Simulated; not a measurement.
Here is a job for the program on the C²⁺ ion in its 2s2p triplet, an excited state (the ground state is the 2s² singlet).
Input:
```yaml
crystal:
  periodic: [false, false, false]
  atoms:
    - {symbol: C, position_ang: [0.00000000, 0.00000000, 0.00000000]}
basis:
  gaussian:
    orbitals: aug-cc-pVDZ
hamiltonian:
  xc: blyp
total_charge: 2
magnetization: {spin_polarized: true, initial_magnetization: 2}
```

Q: What number of basis functions does BLYP/aug-cc-pVDZ give?

A: 23

Q: Predict the <S^2> from BLYP/aug-cc-pVDZ.

A: 2.000

Q: What is the computed total energy (BLYP/aug-cc-pVDZ)?

A: -36.2927 Eh
